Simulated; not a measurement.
## Zinc-blende HgSe: zone-centre TO phonon frequency by level of theory

No measured value is used here.

| level (code) | value (cm⁻¹) | cell (Å³/atom) |
|---|---|---|
| LDA | ? | 27.86 |
| PBE | 110 | 30.66 |
| PBEsol | 124 | 28.83 |

Problem. Complete the blanks.

Solution. 
- LDA, value (cm⁻¹): 132

Density-functional levels without +SOC have no spin–orbit coupling. LDA, PBE, PBEsol: the solid has no gap at this level, which affects its response. Each level is taken at its own relaxed cell. The program's density-functional and Hartree–Fock values are scalar-relativistic unless marked +SOC, with PAW data made under PBE.
